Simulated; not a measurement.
Working through a geometry optimisation of MgP

Computed with an electronic-structure code through its Python package.

Input file `mgp.xyz`:
```text
2

Mg    0.00000    0.00000    0.00000
P     0.00000    0.00000    2.42000
```

Notebook, run cell by cell (the value of a cell's last expression is shown):

```python
import warnings

import dft as az
import numpy as np
```

```python
warnings.simplefilter("ignore", az.DeckWarning)
```

```python
mol = az.Crystal.molecule_from_extxyz("mgp.xyz")
```

```python
calculation = (
    mol.calculation()
    .basis(gaussian="def2-TZVP")
    .functional("pbe0")
    .spin("collinear", total=1)
)
symbols = [site.symbol for site in mol.cartesian_sites]
start = np.array([site.position_ang for site in mol.cartesian_sites], dtype=float)
def progress(event):
    if event["event"] == "relax_step":
        row = event["data"]
        print(f"step {row['step']:3d}  E = {row['lagrangian_ev']:.6f} eV  max force {row['allowed_force_max_ev_ang']:.4f} eV/A")
```

```python
r = calculation.relax(force_tolerance=0.005).session().plan().execute(on_event=progress).report
end = np.array(r["positions_ang"])
```

    step   1  E = -14724.645988 eV  max force 0.5848 eV/A
    step   2  E = -14724.668800 eV  max force 0.0934 eV/A
    step   3  E = -14724.669514 eV  max force 0.0043 eV/A

```python
print(f"E = {r['free_energy_ev']:.6f} eV = {r['free_energy_ev'] / 27.211386246:.7f} Ha")
print("converged:", r["converged"], " doubts:", r["published_state_doubts"] or "none")
```

    E = -14724.669538 eV = -541.1216248 Ha
    converged: True  doubts: none

```python
print("bond        before    after (A)")
for i, j in [(0, 1)]:
    d0, d1 = (np.linalg.norm(xyz[i] - xyz[j]) for xyz in (start, end))
    print(f"{symbols[i]}{i}-{symbols[j]}{j}".ljust(10), f"{d0:8.4f} {d1:8.4f}")
```

    bond        before    after (A)
    Mg0-P1       2.4200   2.5041

```python
charges = r["charge_distribution"]
print("dipole moment", round(4.803205 * float(np.linalg.norm(charges["dipole_moment_e_ang"])), 3), "D")
print("Mulliken:", [(s, round(q, 3)) for s, q in zip(symbols, charges["mulliken_charges_e"])])
with open("mgp_opt.xyz", "w") as handle:
    handle.write(f"{len(symbols)}\nrelaxed MgP\n")
    handle.writelines(f"{s:2s} {x:11.6f} {y:11.6f} {z:11.6f}\n" for s, (x, y, z) in zip(symbols, end))
```

    dipole moment 2.04 D
    Mulliken: [('Mg', 0.334), ('P', -0.334)]

It writes `mgp_opt.xyz`:
```text
2
relaxed MgP
Mg    0.000000    0.000000   -0.042054
P    -0.000000   -0.000000    2.462054
```

Reading the output:
- Total energies depend on the basis set; only differences at equal settings carry meaning.
- The end point is the stationary point reached from this start; no frequency run checks that it is a minimum, and the basis set is modest.
- The species is open-shell (spin multiplicity 2).
- The expectation value of S² is noticeably off S(S+1) in at least one run, so that state is spin-contaminated.
- The spin state was assumed, and another may lie lower.
- Wall time of the script: 14 s on 1 thread of Intel(R) Xeon(R) 6975P-C (Granite Rapids) (shared host), peak memory 0.25 GiB.

(Lines on the test bed's own set-up are left out of the output.)
